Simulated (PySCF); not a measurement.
# pentanal (C₅H₁₀O): runs on many settings, part 2 of 2

PySCF 2.14.0. Atoms count from 0. The steps go on from the part before.

## 4. Shielding tensors: PBE0/pcSseg-1

The job: settings as JSON, then the geometry in Å.

```
{"job": {"kind": "nmr", "xc": "PBE0", "basis": "pcSseg-1", "pop": false, "scf": {"damp": 0.2}}, "charge": 0, "multiplicity": 1}
C     -2.370979     0.267777    -0.189816
C     -1.112354    -0.286073     0.465734
C      0.149624     0.195588    -0.243500
C      1.415829    -0.353648     0.405722
C      2.668726     0.106025    -0.277501
O      2.723939     0.822841    -1.235447
H     -2.364776     1.355057    -0.167598
H     -3.260054    -0.081155     0.329928
H     -2.431913    -0.052209    -1.227413
H     -1.081092     0.025798     1.512554
H     -1.144224    -1.378165     0.446838
H      0.125398    -0.113558    -1.290112
H      0.188240     1.286352    -0.227389
H      1.478559    -0.049846     1.454991
H      1.414487    -1.447784     0.395809
H      3.592993    -0.288056     0.194837
```

With the program's defaults for keys left out, this is: GIAO PBE0/pcSseg-1 NMR shielding, non-relativistic, gas phase.

The log of the run:

```text
damping 0.20 in the first 6 cycles
final grid: 120968 points
cycle   1  E = -271.2825027580  dE =  6.215e-01  |g| = 7.924e-01  |ddm| = 3.347e+00
cycle   2  E = -271.1684496655  dE =  1.141e-01  |g| = 1.134e+00  |ddm| = 1.694e+00
cycle   3  E = -271.0402021317  dE =  1.282e-01  |g| = 1.451e+00  |ddm| = 1.965e+00
cycle   4  E = -270.5562110624  dE =  4.840e-01  |g| = 2.053e+00  |ddm| = 3.372e+00
cycle   5  E = -270.3602403590  dE =  1.960e-01  |g| = 2.446e+00  |ddm| = 3.784e+00
cycle   6  E = -263.7472870352  dE =  6.613e+00  |g| = 4.655e+00  |ddm| = 1.360e+01
cycle   7  E = -242.0975304245  dE =  2.165e+01  |g| = 1.029e+01  |ddm| = 1.638e+01
cycle   8  E = -268.6196641296  dE = -2.652e+01  |g| = 3.957e+00  |ddm| = 9.527e+00
cycle   9  E = -270.7007519133  dE = -2.081e+00  |g| = 1.669e+00  |ddm| = 1.714e+00
cycle  10  E = -271.2245869889  dE = -5.238e-01  |g| = 8.948e-01  |ddm| = 2.221e+00
cycle  11  E = -271.4076649475  dE = -1.831e-01  |g| = 1.853e-01  |ddm| = 7.757e-01
cycle  12  E = -271.4148763533  dE = -7.211e-03  |g| = 4.478e-02  |ddm| = 1.836e-01
cycle  13  E = -271.4152757016  dE = -3.993e-04  |g| = 1.308e-02  |ddm| = 5.268e-02
cycle  14  E = -271.4153137575  dE = -3.806e-05  |g| = 4.074e-03  |ddm| = 1.265e-02
cycle  15  E = -271.4153176008  dE = -3.843e-06  |g| = 5.424e-04  |ddm| = 3.642e-03
cycle  16  E = -271.4153176690  dE = -6.821e-08  |g| = 1.743e-04  |ddm| = 8.283e-04
cycle  17  E = -271.4153176767  dE = -7.684e-09  |g| = 3.447e-05  |ddm| = 1.898e-04
cycle  18  E = -271.4153176770  dE = -2.925e-10  |g| = 8.752e-06  |ddm| = 4.701e-05
converged SCF energy = -271.4153176770

GIAO shielding tensors (ppm)
atom      isotropic    diamagn.    paramagn.     s11        s22        s33       span
  0 C      169.814     245.842     -76.028    158.224    163.719    187.499     29.275
  1 C      159.694     248.057     -88.363    149.351    158.092    171.641     22.290
  2 C      158.605     250.491     -91.886    148.691    154.567    172.558     23.867
  3 C      135.229     253.538    -118.310    103.914    124.232    177.540     73.626
  4 C      -19.029     244.171    -263.199   -116.798    -35.825     95.537    212.334
  5 O     -355.518     402.283    -757.801   -994.093   -453.305    380.845   1374.938
  6 H       30.711      29.760       0.951     26.712     28.852     36.569      9.856
  7 H       30.432      28.066       2.366     25.716     27.804     37.775     12.058
  8 H       30.705      29.769       0.936     26.711     28.830     36.573      9.862
  9 H       30.515      32.243      -1.729     25.611     30.300     35.633     10.023
 10 H       30.516      32.261      -1.745     25.624     30.294     35.630     10.005
 11 H       30.217      33.828      -3.611     25.865     30.175     34.611      8.746
 12 H       30.234      33.815      -3.581     25.897     30.182     34.622      8.724
 13 H       29.320      31.947      -2.627     26.195     28.235     33.529      7.334
 14 H       29.325      31.965      -2.640     26.210     28.242     33.524      7.314
 15 H       21.496      25.074      -3.579     19.145     19.651     25.691      6.546
```

Wall time 23 s (1 thread of Arm Neoverse V1, shared host); peak memory 0.82 GiB.

The references, computed at this level on geometries of the same kind, shield at (ppm): 1H TMS 31.72, 13C TMS 186.9, 17O H2O 336.1. Their shielding less the atom's gives the shift. The references are single molecules in the gas phase, so shifts against H2O, NH3, PH3, H3PO4 or CFCl3 are not on the usual liquid scales and can be off by tens of ppm. Atoms listed in one row are averaged.

```
     atoms                              environment  σ (ppm)  δ (ppm)  δ scaled to CDCl3
        C4                 aldehyde carbonyl carbon    -19.0    206.0              199.1
        C3                  sp3 CH2 α to a carbonyl    135.2     51.7               48.5
        C2                                  sp3 CH2    158.6     28.3               25.7
        C1                                  sp3 CH2    159.7     27.2               24.7
        C0                            methyl carbon    169.8     17.1               14.8
       H15  hydrogen on an aldehyde carbonyl carbon    21.50    10.22               9.74
  H13, H14   hydrogen on an sp3 CH2 α to a carbonyl    29.32     2.39               2.36
  H11, H12                   hydrogen on an sp3 CH2    30.23     1.49               1.51
   H9, H10                   hydrogen on an sp3 CH2    30.52     1.20               1.24
H6, H7, H8              hydrogen on a methyl carbon    30.62     1.10               1.14
        O5                          aldehyde oxygen   -355.5    691.6                  –
```

The scaled column applies a straight-line fit of computed shieldings to shifts measured in CDCl3 (root-mean-square error 0.16 ppm for H, 1.9 ppm for C).

## 5. Nuclear shieldings: BHandHLYP/6-31G

Settings changed since step 4:

```diff
@@ -1,2 +1,2 @@
-{"job": {"kind": "nmr", "xc": "PBE0", "basis": "pcSseg-1", "pop": false, "scf": {"damp": 0.2}}, "charge": 0, "multiplicity": 1}
+{"job": {"kind": "nmr", "xc": "BHandHLYP", "basis": "6-31G", "pop": true, "scf": {"aux": "def2-qzvpp-jkfit", "conv": 1e-06}}, "charge": 0, "multiplicity": 1}
 C     -2.370979     0.267777    -0.189816
```

Method: GIAO BHandHLYP/6-31G NMR shielding, non-relativistic, gas phase.

The log of the run:

```text
final grid: 120968 points
cycle   1  E = -271.3722689916  dE =  8.897e-01  |g| = 7.553e-01  |ddm| = 3.404e+00
cycle   2  E = -271.2050959567  dE =  1.672e-01  |g| = 1.238e+00  |ddm| = 2.156e+00
cycle   3  E = -271.5067590176  dE = -3.017e-01  |g| = 6.207e-02  |ddm| = 1.476e+00
cycle   4  E = -271.5076899463  dE = -9.309e-04  |g| = 3.721e-02  |ddm| = 9.656e-02
cycle   5  E = -271.5080457138  dE = -3.558e-04  |g| = 5.301e-03  |ddm| = 5.290e-02
cycle   6  E = -271.5080550121  dE = -9.298e-06  |g| = 1.853e-03  |ddm| = 1.429e-02
cycle   7  E = -271.5080559902  dE = -9.780e-07  |g| = 5.200e-04  |ddm| = 4.081e-03
converged SCF energy = -271.5080559902

GIAO shielding tensors (ppm)
atom      isotropic    diamagn.    paramagn.     s11        s22        s33       span
  0 C      185.061     244.489     -59.428    174.207    179.953    201.022     26.815
  1 C      177.136     242.273     -65.137    166.739    175.151    189.517     22.778
  2 C      175.472     242.273     -66.800    165.123    170.775    190.518     25.395
  3 C      154.405     248.363     -93.958    124.779    144.862    193.574     68.795
  4 C        4.472     247.301    -242.829    -94.770    -16.111    124.295    219.066
  5 O     -358.988     398.811    -757.799  -1031.443   -455.869    410.347   1441.790
  6 H       32.100      29.778       2.322     28.009     30.365     37.927      9.917
  7 H       31.996      29.711       2.285     27.286     29.457     39.245     11.959
  8 H       32.095      29.769       2.326     28.011     30.344     37.931      9.920
  9 H       31.863      31.366       0.496     26.847     31.695     37.047     10.200
 10 H       31.865      31.349       0.515     26.858     31.690     37.045     10.186
 11 H       31.357      31.586      -0.229     26.470     31.571     36.032      9.562
 12 H       31.375      31.613      -0.238     26.503     31.579     36.045      9.542
 13 H       30.686      31.358      -0.672     27.578     29.660     34.820      7.242
 14 H       30.690      31.341      -0.651     27.584     29.666     34.820      7.236
 15 H       22.377      25.681      -3.304     18.692     21.891     26.549      7.857
```

It took 5.9 s on 1 thread of Arm Neoverse V1, shared host; peak memory 0.49 GiB.

In short: δ C4 197.2, C3 47.2, C2 26.2, C1 24.5, H15 10.93, H13 2.62 ppm (means over like atoms).

## 6. J couplings: PBE0/pcSseg-0

Settings changed since step 5:

```diff
@@ -1,2 +1,2 @@
-{"job": {"kind": "nmr", "xc": "BHandHLYP", "basis": "6-31G", "pop": true, "scf": {"aux": "def2-qzvpp-jkfit", "conv": 1e-06}}, "charge": 0, "multiplicity": 1}
+{"job": {"kind": "j", "xc": "PBE0", "basis": "pcSseg-0", "grid": 3}, "charge": 0, "multiplicity": 1}
 C     -2.370979     0.267777    -0.189816
```

Level: PBE0/pcSseg-0 indirect spin-spin coupling, non-relativistic, gas phase.

The log of the run:

```text
coarse grid: 12720 points
cycle   1  E = -270.7364760304  dE =  5.953e-01  |g| = 7.360e-01  |ddm| = 3.695e+00
cycle   2  E = -270.3584598317  dE =  3.780e-01  |g| = 1.574e+00  |ddm| = 3.141e+00
cycle   3  E = -270.8540047565  dE = -4.955e-01  |g| = 1.090e-01  |ddm| = 2.372e+00
cycle   4  E = -270.8565503106  dE = -2.546e-03  |g| = 4.878e-02  |ddm| = 1.772e-01
cycle   5  E = -270.8570787399  dE = -5.284e-04  |g| = 7.131e-03  |ddm| = 6.524e-02
cycle   6  E = -270.8570891444  dE = -1.040e-05  |g| = 2.289e-03  |ddm| = 8.360e-03
cycle   7  E = -270.8570902488  dE = -1.104e-06  |g| = 3.969e-04  |ddm| = 4.299e-03
final grid: 182752 points
cycle   8  E = -270.8143641877  dE = -2.848e-05  |g| = 6.918e-03  |ddm| = 2.934e-02
cycle   9  E = -270.8143508041  dE =  1.338e-05  |g| = 1.081e-02  |ddm| = 1.916e-02
cycle  10  E = -270.8143744072  dE = -2.360e-05  |g| = 2.122e-03  |ddm| = 1.319e-02
cycle  11  E = -270.8143753086  dE = -9.014e-07  |g| = 9.330e-05  |ddm| = 2.308e-03
cycle  12  E = -270.8143753103  dE = -1.686e-09  |g| = 5.809e-05  |ddm| = 2.546e-04
cycle  13  E = -270.8143753111  dE = -8.621e-10  |g| = 6.282e-06  |ddm| = 7.633e-05
converged SCF energy = -270.8143753111

Indirect spin-spin couplings (Hz)
  i      j    bonds     total        FC       PSO       DSO        SD
  0 C    1 C    1     70.487    70.283     0.024     0.181         -
  0 C    2 C    2     -1.906    -1.753    -0.165     0.012         -
  0 C    3 C    3      8.931     9.005    -0.021    -0.053         -
  0 C    4 C    4      0.543     0.561     0.024    -0.041         -
  0 C    6 H    1    133.355   131.065     1.569     0.720         -
  0 C    7 H    1    134.495   132.206     1.598     0.691         -
  0 C    8 H    1    133.365   131.075     1.570     0.720         -
  0 C    9 H    2     -7.380    -7.381     0.184    -0.183         -
  0 C   10 H    2     -7.383    -7.385     0.184    -0.183         -
  0 C   11 H    3      2.575     2.533     0.007     0.035         -
  0 C   12 H    3      2.581     2.538     0.007     0.035         -
  0 C   13 H    4     -0.429    -0.325     0.101    -0.205         -
  0 C   14 H    4     -0.428    -0.324     0.101    -0.205         -
  0 C   15 H    5      0.641     0.745     0.115    -0.219         -
  1 C    2 C    1     70.544    70.506    -0.184     0.222         -
  1 C    3 C    2     -1.441    -1.312    -0.157     0.028         -
  1 C    4 C    3      9.075     9.064     0.056    -0.045         -
  1 C    6 H    2     -7.427    -7.466     0.198    -0.160         -
  1 C    7 H    2     -6.370    -6.387     0.198    -0.182         -
  1 C    8 H    2     -7.433    -7.470     0.197    -0.160         -
  1 C    9 H    1    132.453   129.997     1.500     0.955         -
  1 C   10 H    1    132.445   129.989     1.500     0.956         -
  1 C   11 H    2     -7.266    -7.335     0.143    -0.074         -
  1 C   12 H    2     -7.263    -7.332     0.144    -0.074         -
  1 C   13 H    3      2.376     2.323    -0.015     0.069         -
  1 C   14 H    3      2.399     2.345    -0.015     0.070         -
  1 C   15 H    4      0.642     0.742     0.150    -0.250         -
  2 C    3 C    1     70.289    70.343    -0.287     0.233         -
  2 C    4 C    2     -4.794    -4.686    -0.139     0.030         -
  2 C    5 O    3     -1.856    -2.079     0.232    -0.010         -
  2 C    6 H    3      2.826     2.782    -0.014     0.058         -
  2 C    7 H    3     11.450    11.689     0.158    -0.397         -
  2 C    8 H    3      2.747     2.705    -0.014     0.056         -
  2 C    9 H    2     -7.416    -7.470     0.123    -0.069         -
  2 C   10 H    2     -7.412    -7.466     0.123    -0.069         -
  2 C   11 H    1    136.070   133.658     1.356     1.056         -
  2 C   12 H    1    136.013   133.599     1.357     1.056         -
  2 C   13 H    2     -6.837    -6.919     0.158    -0.077         -
  2 C   14 H    2     -6.867    -6.950     0.158    -0.076         -
  2 C   15 H    3      3.136     3.373     0.164    -0.401         -
  3 C    4 C    1     82.619    84.478    -2.114     0.255         -
  3 C    5 O    2     -1.702    -4.497     2.759     0.036         -
  3 C    6 H    4     -0.401    -0.312     0.093    -0.182         -
  3 C    7 H    4      0.945     1.060     0.132    -0.246         -
  3 C    8 H    4     -0.404    -0.315     0.093    -0.182         -
  3 C    9 H    3      2.228     2.151    -0.017     0.094         -
  3 C   10 H    3      2.234     2.158    -0.018     0.094         -
  3 C   11 H    2     -7.590    -7.701     0.144    -0.033         -
  3 C   12 H    2     -7.587    -7.698     0.143    -0.032         -
  3 C   13 H    1    131.660   129.059     1.592     1.009         -
  3 C   14 H    1    131.533   128.930     1.593     1.010         -
  3 C   15 H    2     22.216    22.587    -0.218    -0.153         -
  4 C    5 O    1     29.380     5.910    23.561    -0.091         -
  4 C    6 H    5     -0.161    -0.069     0.034    -0.126         -
  4 C    8 H    5     -0.162    -0.069     0.034    -0.127         -
  4 C    9 H    4     -0.474    -0.388     0.069    -0.155         -
  4 C   10 H    4     -0.474    -0.388     0.069    -0.155         -
  4 C   11 H    3      2.139     2.310    -0.232     0.060         -
  4 C   12 H    3      2.129     2.296    -0.228     0.061         -
  4 C   13 H    2    -11.021   -10.864    -0.195     0.037         -
  4 C   14 H    2    -11.070   -10.918    -0.189     0.038         -
  4 C   15 H    1    175.403   174.961    -0.632     1.073         -
  5 O   13 H    3     -4.102    -5.005     0.651     0.251         -
  5 O   14 H    3     -4.136    -5.028     0.641     0.250         -
  5 O   15 H    2     -3.005    -7.429     4.066     0.358         -
  6 H    7 H    2    -13.681   -12.275     1.096    -2.503         -
  6 H    8 H    2    -13.464   -12.127     1.064    -2.401         -
  6 H    9 H    3      2.240     2.598     0.096    -0.453         -
  6 H   10 H    3      7.442     9.119     1.105    -2.781         -
  6 H   11 H    4     -0.472    -0.183     0.109    -0.398         -
  6 H   12 H    4      0.456    -0.265    -0.686     1.406         -
  6 H   13 H    5     -0.270     0.013     0.235    -0.518         -
  6 H   14 H    5     -0.551     0.031     0.494    -1.076         -
  6 H   15 H    6     -0.445    -0.021     0.356    -0.781         -
  7 H    8 H    2    -13.678   -12.271     1.097    -2.504         -
  7 H    9 H    3      2.007     2.351     0.083    -0.426         -
  7 H   10 H    3      1.944     2.294     0.089    -0.439         -
  7 H   11 H    4     -1.079    -0.240     0.587    -1.425         -
  7 H   12 H    4     -1.077    -0.240     0.584    -1.420         -
  7 H   13 H    5     -0.487    -0.071     0.372    -0.788         -
  7 H   14 H    5     -0.487    -0.070     0.373    -0.790         -
  7 H   15 H    6     -0.304     0.139     0.385    -0.828         -
  8 H    9 H    3      7.440     9.116     1.104    -2.781         -
  8 H   10 H    3      2.310     2.659     0.089    -0.438         -
  8 H   11 H    4      0.452    -0.262    -0.682     1.396         -
  8 H   12 H    4     -0.480    -0.184     0.116    -0.412         -
  8 H   13 H    5     -0.549     0.034     0.494    -1.076         -
  8 H   14 H    5     -0.269     0.013     0.234    -0.516         -
  8 H   15 H    6     -0.447    -0.021     0.357    -0.782         -
  9 H   10 H    2    -12.978   -12.028     0.933    -1.882         -
  9 H   11 H    3      7.029     8.579     1.091    -2.641         -
  9 H   12 H    3      2.402     2.580     0.043    -0.221         -
  9 H   13 H    4      0.538    -0.218    -0.700     1.456         -
  9 H   14 H    4     -0.386    -0.154     0.112    -0.343         -
  9 H   15 H    5     -0.302     0.073     0.389    -0.763         -
 10 H   11 H    3      2.403     2.580     0.043    -0.220         -
 10 H   12 H    3      7.017     8.567     1.091    -2.641         -
 10 H   13 H    4     -0.388    -0.155     0.114    -0.347         -
 10 H   14 H    4      0.539    -0.219    -0.702     1.460         -
 10 H   15 H    5     -0.303     0.073     0.390    -0.765         -
 11 H   12 H    2    -13.390   -12.658     0.794    -1.526         -
 11 H   13 H    3      6.355     7.883     1.095    -2.623         -
 11 H   14 H    3      2.164     2.323     0.046    -0.205         -
 11 H   15 H    4     -1.325    -0.406     0.592    -1.511         -
 12 H   13 H    3      2.175     2.333     0.044    -0.202         -
 12 H   14 H    3      6.343     7.870     1.096    -2.623         -
 12 H   15 H    4     -1.319    -0.405     0.589    -1.504         -
 13 H   14 H    2    -17.452   -16.735     1.006    -1.722         -
 13 H   15 H    3      0.399     0.534     0.074    -0.209         -
 14 H   15 H    3      0.375     0.518     0.080    -0.223         -
```

Wall time 7.5 s (1 thread of Arm Neoverse V1, shared host); peak memory 0.53 GiB.

The basis is not made for couplings: without tight functions at the nuclei these values are rough.

This run: J(C4,H15) 175.4 Hz, J(C2,H11) 136.0 Hz, J(C0,H6) 133.7 Hz (means over like pairs).

## 7. Comparing the runs: spin-spin couplings

Couplings (Hz), each a mean over the pairs like the one named, with basis size and wall time:

```
             run  C4–H15  C2–H11  C0–H6  C3–H13  C1–H9  C3–C4  C1–C2  functions   time
PBE0/aug-cc-pVDZ   166.0   137.9  139.6   136.0  133.7   87.2   80.2        228   33 s
   PBE0/pcSseg-0   175.4   136.0  133.7   131.6  132.4   82.6   70.5         74  7.5 s
```

## 8. Run by run: NMR shifts

Shifts (ppm) of some atoms, chosen among heavy atoms and hydrogens apart, means over like atoms, with basis size and wall time:

```
            run     C4    C3    C2    C1    H15   H11     O5  functions   time
  PBE0/pcSseg-1  206.0  51.7  28.3  27.2  10.22  1.49  691.6        152   23 s
BHandHLYP/6-31G  197.2  47.2  26.2  24.5  10.93  1.94  681.3         74  5.9 s
```

## 9. Results

The summary covers parts 1 to 2.

```
                                                                  quantity                              value
                          largest coupling of the table (PBE0/aug-cc-pVDZ)           1J(C,H) C4–H15, 166.0 Hz
                                       lowest singlet (BP86/6-311+G(2d,p))        4.24 eV (292 nm), f = 0.000
                                  brightest single state of those computed        state 3, 6.16 eV, f = 0.022
                                                            lowest triplet                            3.64 eV
potential on the surface of density 0.002 e/bohr³, 1st and 99th percentile                 -1.51 V and 1.03 V
                                    13C shifts against TMS (PBE0/pcSseg-1)  206.0, 51.7, 28.3, 27.2, 17.1 ppm
    1H shifts against TMS (PBE0/pcSseg-1, means over atoms taken as alike)  10.22, 2.39, 1.49, 1.20, 1.10 ppm
                                    17O shifts against H2O (PBE0/pcSseg-1)                          691.6 ppm
                                  range of J(C4,H15), mean over like pairs                  166.0 to 175.4 Hz
                                                  range of the shift of O5                 681.3 to 691.6 ppm
```

**Reading.** Single values in the summary come from the first sound run of each kind (PBE0/aug-cc-pVDZ; BP86/6-311+G(2d,p); PBE0/pcSseg-1), which need not be the best level. Couplings across rotatable bonds belong to this one conformer; where others are populated, the observed values are averages, and the simulated multiplets take (2 J gauche + J anti)/3 across rotating chain bonds. The lowest singlet, at 4.24 eV, is HOMO→LUMO 1.00 and is dark; of the 6 states computed, the strongest absorption comes from states 3 to 4 together at 6.16 eV. The lowest triplet lies 0.60 eV below the lowest singlet (triplets in Tamm-Dancoff, singlets in full TDDFT). At BP86/6-311+G(2d,p), states above −ε(HOMO) (5.94 eV) lie where TDDFT describes them poorly and they hang on the basis; the brightest is among them. At BP86/6-311+G(2d,p), counted by nearest atom on the grid, the HOMO lies on O5 64 %; H15 15 %, the LUMO on C4 44 %; O5 33 %. The most deshielded carbon is C4 (aldehyde carbonyl carbon), at 206.0 ppm: the double bond to the heteroatom, with no lone-pair donor beside it, deshields it most. H15 (hydrogen on an aldehyde carbonyl carbon) lies farthest downfield among hydrogen, at 10.22 ppm; the C=O anisotropy and electron withdrawal place aldehyde protons far downfield. At PBE0/pcSseg-1: The largest span, 1375 ppm, is at O5, where the paramagnetic term is -758 ppm. The coupling C4–H15, as a mean over pairs of its kind, runs from 166.0 Hz (PBE0/aug-cc-pVDZ) to 175.4 Hz (PBE0/pcSseg-0). Across the 2 runs the shift of O5 moves most, between 681.3 (BHandHLYP/6-31G) and 691.6 ppm (PBE0/pcSseg-1). Couplings from bases without tight functions are rough.
